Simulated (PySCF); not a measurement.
**SiH2ClO (SMILES O[SiH]Cl): FCI/STO-3G**

Aim: the vertical doublet–quartet gap of SiH2ClO at FCI/STO-3G, from 2 runs. 

Program for the calculation: PySCF 2.14.0.

### 1 The structure to begin with

SiH2ClO: 5 atoms, total charge 0, spin state doublet. As SMILES, `O[SiH]Cl`. The shape is that of a PBE0-D4/def2-TZVP optimisation. This is one conformer, not always the lowest.

Bond lengths: O1–Si2 1.639 Å, Si2–Cl3 2.065 Å, O1–H4 0.959 Å, Si2–H5 1.488 Å. Angles: O1–Si2–Cl3 111.1°, O1–Si2–H5 105.3°, Cl3–Si2–H5 108.3°, Si2–O1–H4 118.3°.

### 2 The energy at FCI/STO-3G

Contents of run.py:

```python
from pyscf import gto, mcscf

mol = gto.Mole()
mol.atom = '''
O     -1.523308    -0.816362    -1.410681
Si    -0.174422     0.906691     0.782347
Cl     3.036034    -0.832991     2.161091
H     -1.935269    -2.538280    -1.020452
H      0.597153     3.281131    -0.512305
'''
mol.verbose = 3
mol.charge = 0
mol.max_memory = 1860
mol.unit = 'bohr'
mol.spin = 1
mol.basis = 'sto-3g'
mol.build()

mf = mol.ROHF()
mf.conv_tol = 1e-10
mf.kernel()
if not mf.converged:
    mf = mf.newton().run(mf.mo_coeff, mf.mo_occ)

cas = mcscf.CASCI(mf, mf.mo_coeff.shape[-1] - 11, (mol.nelec[0] - 11, mol.nelec[1] - 11))  # full CI above the frozen core
cas.fix_spin_(ss=0.75)
cas.kernel()
energy = cas.e_tot
print('Final energy', energy)
```

Launch:

```
$ OMP_NUM_THREADS=1 python run.py
```

The program printed:

```text
converged SCF energy = -815.206300379325
CASCI E = -815.298737437010  E(CI) = -66.4886548938102  S^2 = 0.7500000
Final energy -815.2987374370099
```

Run time: 78 s. Hardware: 1 thread of Arm Neoverse V1, shared host; peak memory 0.56 GiB.

### 3 The quartet at the same level

Contents of run.py:

```python
from pyscf import gto, scf, mcscf

mol = gto.Mole()
mol.atom = '''
O   -0.806100  -0.432000  -0.746500
Si  -0.092300   0.479800   0.414000
Cl   1.606600  -0.440800   1.143600
H   -1.024100  -1.343200  -0.540000
H    0.316000   1.736300  -0.271100
'''
mol.charge = 0
mol.basis = 'sto-3g'
mol.spin = 3
mol.verbose = 3
mol.max_memory = 1860
mol.build()

mf = scf.ROHF(mol)
mf.conv_tol = 1e-10
mf.kernel()
if not mf.converged:
    mf = mf.newton().run(mf.mo_coeff, mf.mo_occ)

cas = mcscf.CASCI(mf, mf.mo_coeff.shape[-1] - 11, (mol.nelec[0] - 11, mol.nelec[1] - 11))  # full CI above the frozen core
cas.fix_spin_(ss=3.75)
cas.kernel()
etot = cas.e_tot
print('Final energy', etot)
```

Launch:

```
$ OMP_NUM_THREADS=1 python run.py
```

The program printed:

```text
converged SCF energy = -814.830801575641
CASCI E = -814.940451949932  E(CI) = -66.1340960138110  S^2 = 3.7500000
Final energy -814.9404519499323
```

Run time: 2.3 min. Hardware: 1 thread of Arm Neoverse V1, shared host; peak memory 0.36 GiB.

### 4 Outcome

Level: FCI/STO-3G, 11 core orbitals frozen.

| quantity | value |
| --- | --- |
| doublet: total energy | -815.29874 Eh |
| doublet: dipole moment (Hartree–Fock density) | 2.85 D |
| doublet: correlation energy (11 core orbitals frozen) | -92.4 mEh |
| quartet: total energy | -814.94045 Eh |
| quartet: dipole moment (Hartree–Fock density) | 3.29 D |
| quartet: correlation energy (11 core orbitals frozen) | -109.7 mEh |
| vertical energy of the quartet above the doublet | 9.749 eV |

**Reading.** At this shape the quartet lies 9.75 eV (225 kcal/mol) above the doublet. In a minimal basis such a difference can be off by several eV, whatever the method.
